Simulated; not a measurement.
Born–Oppenheimer molecular dynamics of CH6NSi (9 atoms, charge 0, multiplicity 2). It goes on from the last frame of an earlier run, with new velocities.

These are results of UKS PBE-D4/STO-3G, not measurements.

```yaml
ensemble: NVT, Langevin thermostat
time_step: 0.5 fs
steps_asked: 266
set_temperature: 300 K
friction: 0.001 /fs
masses: H 10 u
seed: 618111
```

Frames 2.5 fs apart, positions in Å, forces in eV/Å.

Velocities at 5.0 fs (Å/ps):

```
C -9.82 8.04 0.08
N -0.50 2.15 -9.32
Si 3.49 -0.60 3.08
H -8.41 1.73 -0.71
H 1.98 -0.09 -5.39
H -3.15 -2.88 11.91
H 6.57 -7.23 -0.71
H 5.60 -4.20 6.18
H 2.40 0.34 -7.91
```

```xyz
9
Properties=species:S:1:pos:R:3:forces:R:3 time_fs=5.0 energy_less_start_eV=-0.135 T=402
C -0.406 1.101 -0.686 -0.85 -0.06 -0.31
N -0.956 0.179 0.477 0.65 1.09 -0.51
Si 0.575 -0.793 0.913 -0.13 0.15 -0.72
H 0.486 1.724 -0.427 0.05 -0.48 -0.02
H -1.195 1.842 -0.973 -0.04 -0.30 0.23
H -0.214 0.500 -1.635 0.13 0.35 0.95
H 0.519 -1.575 -0.303 0.38 -0.76 0.02
H 0.367 -1.611 2.109 0.21 0.20 -0.12
H 1.859 -0.062 0.818 -0.41 -0.19 0.48
9
Properties=species:S:1:pos:R:3:forces:R:3 time_fs=7.5 energy_less_start_eV=-0.155 T=430
C -0.432 1.121 -0.687 0.38 -0.91 0.00
N -0.955 0.187 0.452 0.51 0.71 0.06
Si 0.583 -0.793 0.920 -0.42 0.02 -1.17
H 0.466 1.728 -0.429 0.15 -0.30 -0.01
H -1.191 1.841 -0.987 -0.94 0.42 -0.02
H -0.222 0.495 -1.603 0.14 0.34 0.52
H 0.536 -1.596 -0.304 0.34 -0.51 0.38
H 0.381 -1.621 2.124 0.21 0.40 -0.30
H 1.863 -0.062 0.799 -0.37 -0.16 0.54
9
Properties=species:S:1:pos:R:3:forces:R:3 time_fs=10.0 energy_less_start_eV=-0.111 T=379
C -0.456 1.135 -0.688 1.37 -1.25 0.39
N -0.952 0.198 0.428 0.26 0.24 0.71
Si 0.590 -0.794 0.925 -0.65 -0.13 -1.53
H 0.447 1.729 -0.431 0.22 -0.14 0.00
H -1.193 1.843 -1.001 -1.59 0.94 -0.24
H -0.228 0.492 -1.567 0.21 0.16 -0.12
H 0.555 -1.619 -0.304 0.29 -0.27 0.67
H 0.397 -1.631 2.138 0.19 0.58 -0.47
H 1.866 -0.064 0.783 -0.30 -0.12 0.59
9
Properties=species:S:1:pos:R:3:forces:R:3 time_fs=12.5 energy_less_start_eV=-0.058 T=328
C -0.473 1.143 -0.686 1.53 -0.80 0.52
N -0.948 0.210 0.408 0.02 -0.28 1.39
Si 0.595 -0.795 0.927 -0.83 -0.28 -1.73
H 0.429 1.730 -0.433 0.36 0.05 0.02
H -1.205 1.849 -1.016 -1.60 0.89 -0.24
H -0.234 0.489 -1.532 0.34 -0.14 -0.83
H 0.577 -1.644 -0.300 0.23 -0.08 0.86
H 0.412 -1.636 2.148 0.17 0.72 -0.60
H 1.865 -0.065 0.770 -0.21 -0.06 0.61
9
Properties=species:S:1:pos:R:3:forces:R:3 time_fs=15.0 energy_less_start_eV=-0.023 T=290
C -0.481 1.147 -0.683 0.82 0.12 0.26
N -0.944 0.221 0.395 -0.19 -0.75 1.96
Si 0.598 -0.796 0.925 -0.91 -0.38 -1.75
H 0.414 1.731 -0.433 0.61 0.29 0.08
H -1.229 1.860 -1.032 -0.96 0.29 0.03
H -0.237 0.485 -1.502 0.47 -0.41 -1.41
H 0.599 -1.669 -0.291 0.15 0.04 0.91
H 0.427 -1.637 2.154 0.14 0.80 -0.68
H 1.864 -0.067 0.763 -0.13 0.00 0.61
9
Properties=species:S:1:pos:R:3:forces:R:3 time_fs=17.5 energy_less_start_eV=0.003 T=265
C -0.486 1.152 -0.677 -0.14 0.86 -0.25
N -0.941 0.228 0.389 -0.34 -1.04 2.30
Si 0.600 -0.797 0.921 -0.89 -0.41 -1.66
H 0.401 1.734 -0.433 0.87 0.54 0.15
H -1.258 1.873 -1.048 -0.14 -0.42 0.41
H -0.238 0.481 -1.480 0.54 -0.51 -1.70
H 0.623 -1.692 -0.277 0.07 0.10 0.85
H 0.444 -1.632 2.156 0.09 0.83 -0.69
H 1.862 -0.070 0.758 -0.06 0.06 0.59
9
Properties=species:S:1:pos:R:3:forces:R:3 time_fs=20.0 energy_less_start_eV=-0.007 T=272
C -0.491 1.161 -0.670 -0.77 0.85 -0.82
N -0.938 0.231 0.394 -0.39 -1.01 2.27
Si 0.600 -0.799 0.913 -0.76 -0.37 -1.48
H 0.395 1.742 -0.434 0.95 0.69 0.19
H -1.289 1.883 -1.062 0.51 -0.91 0.73
H -0.238 0.474 -1.469 0.46 -0.26 -1.51
H 0.647 -1.714 -0.261 -0.01 0.10 0.71
H 0.462 -1.623 2.154 0.02 0.79 -0.63
H 1.859 -0.072 0.758 -0.02 0.12 0.55
9
Properties=species:S:1:pos:R:3:forces:R:3 time_fs=22.5 energy_less_start_eV=-0.061 T=322
C -0.499 1.175 -0.667 -0.81 0.22 -1.13
N -0.935 0.228 0.407 -0.41 -0.64 1.85
Si 0.598 -0.802 0.902 -0.50 -0.27 -1.20
H 0.394 1.753 -0.433 0.74 0.66 0.15
H -1.317 1.887 -1.072 0.86 -1.09 0.91
H -0.235 0.465 -1.467 0.26 0.23 -1.03
H 0.671 -1.736 -0.242 -0.08 0.03 0.47
H 0.480 -1.609 2.147 -0.06 0.71 -0.51
H 1.857 -0.074 0.761 0.00 0.16 0.49
9
Properties=species:S:1:pos:R:3:forces:R:3 time_fs=25.0 energy_less_start_eV=-0.127 T=397
C -0.511 1.189 -0.671 -0.24 -0.60 -0.97
N -0.934 0.221 0.427 -0.44 -0.06 1.17
Si 0.594 -0.805 0.887 -0.14 -0.11 -0.84
H 0.398 1.768 -0.433 0.19 0.42 0.03
H -1.340 1.885 -1.077 0.90 -1.03 0.93
H -0.232 0.456 -1.471 0.02 0.71 -0.53
H 0.695 -1.757 -0.220 -0.14 -0.10 0.16
H 0.497 -1.590 2.138 -0.14 0.59 -0.36
H 1.853 -0.076 0.768 -0.01 0.18 0.41
9
Properties=species:S:1:pos:R:3:forces:R:3 time_fs=27.5 energy_less_start_eV=-0.156 T=430
C -0.526 1.202 -0.679 0.66 -1.42 -0.39
N -0.934 0.213 0.455 -0.47 0.60 0.38
Si 0.589 -0.809 0.871 0.25 0.10 -0.45
H 0.401 1.786 -0.432 -0.47 0.09 -0.13
H -1.357 1.877 -1.078 0.67 -0.78 0.80
H -0.228 0.451 -1.477 -0.19 1.05 -0.17
H 0.717 -1.780 -0.197 -0.17 -0.27 -0.17
H 0.515 -1.567 2.128 -0.23 0.44 -0.17
H 1.849 -0.076 0.778 -0.05 0.19 0.31
9
Properties=species:S:1:pos:R:3:forces:R:3 time_fs=30.0 energy_less_start_eV=-0.145 T=414
C -0.537 1.208 -0.688 1.43 -1.88 0.27
N -0.936 0.207 0.484 -0.45 1.11 -0.30
Si 0.585 -0.813 0.855 0.61 0.31 -0.14
H 0.403 1.804 -0.432 -1.03 -0.23 -0.26
H -1.370 1.865 -1.073 0.37 -0.50 0.61
H -0.225 0.452 -1.484 -0.33 1.16 0.01
H 0.737 -1.805 -0.175 -0.19 -0.41 -0.45
H 0.531 -1.539 2.116 -0.30 0.25 0.06
H 1.846 -0.076 0.789 -0.11 0.18 0.19
9
Properties=species:S:1:pos:R:3:forces:R:3 time_fs=32.5 energy_less_start_eV=-0.134 T=418
C -0.542 1.204 -0.696 1.68 -1.78 0.89
N -0.938 0.205 0.512 -0.31 1.42 -0.85
Si 0.583 -0.817 0.838 0.80 0.40 0.10
H 0.399 1.821 -0.435 -1.35 -0.51 -0.32
H -1.381 1.849 -1.064 0.20 -0.33 0.47
H -0.223 0.460 -1.492 -0.33 0.99 -0.02
H 0.756 -1.832 -0.157 -0.20 -0.47 -0.61
H 0.546 -1.509 2.107 -0.35 0.07 0.28
H 1.843 -0.075 0.801 -0.13 0.21 0.06
```

Of the whole run (133 fs, mean temperature of the second half 295 K): A run of 0.13 ps of so small a system gives no equilibrium averages. Limits of this set-up: minimal basis.

Time of the run: 5.7 min on 1 thread of Intel(R) Xeon(R) 6975P-C (Granite Rapids), on a shared host, peak memory 0.11 GiB.
